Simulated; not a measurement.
The same path of H4NOSi (7 atoms, charge 0, multiplicity 2) was run twice with different band settings. Lost on the way: Si2–H6. Made: O3–H6.

Method: UKS PBE-D4/def2-SVP.

Relaxed end points:

```xyz
7
Properties=species:S:1:pos:R:3
N -0.693 0.516 -0.590
Si 0.301 0.161 0.812
O 1.650 -0.713 0.293
H -0.344 1.158 -1.308
H -1.693 0.680 -0.437
H -0.631 -0.647 1.706
H 1.471 -1.223 -0.521
```

```xyz
7
Properties=species:S:1:pos:R:3
N -0.524 0.629 -0.645
Si 0.267 1.077 0.938
O 1.059 -0.958 0.681
H -0.220 1.087 -1.513
H -1.543 0.494 -0.684
H 0.564 -1.530 1.303
H 0.458 -0.867 -0.127
```

Common settings: spring 5.0 eV/Å²; optimiser quadratic models (default); start path through a guess of the saddle point; force threshold 0.03 eV/Å; iteration limit 60; end points relaxed.

| run | movable images | climbing image |
| --- | --- | --- |
| 1 | 7 | yes |
| 2 | 1 | no |

**Question.** What does each run give, and how far can it be trusted?

**Answer.** Run 1: converged after 45 iterations, highest image 2.081 eV above the first end. The profile has 2 maxima (images 1, 5) with wells between them (image 2): this band takes more than one step, which may be the mechanism or a detour left from its start path. Neighbouring images differ by up to 1.7 eV, so the band resolves the path poorly. A vibrational analysis at the climbing image gives one clearly imaginary mode, 1127i cm⁻¹: a first-order saddle point.
Run 2: converged after 9 iterations, highest image 1.549 eV above the first end. Neighbouring images differ by up to 1.5 eV, so the band resolves the path poorly. No image climbed, so the highest image needn't sit at the top of the path. So few images can step over the top or miss a turn of the path.

Wall time of the runs: PBE-D4/def2-SVP relaxation (2 runs, 7 atoms), 11 to 20 s each; PBE-D4/def2-SVP vibrational analysis, 24 s; PBE-D4/def2-SVP path search (2 runs, 7 atoms), 12 s to 4.7 min each. They ran on 2 threads of Arm Neoverse V2. Launch command: `dft run input.yaml --threads 2 --pin off --max-ram 3072MiB --backend cpu --events-out ev --progress --plain --runs-dir out`. The times give a sense of scale, and aren't a controlled comparison. The hosts were shared, and the program was a development build.
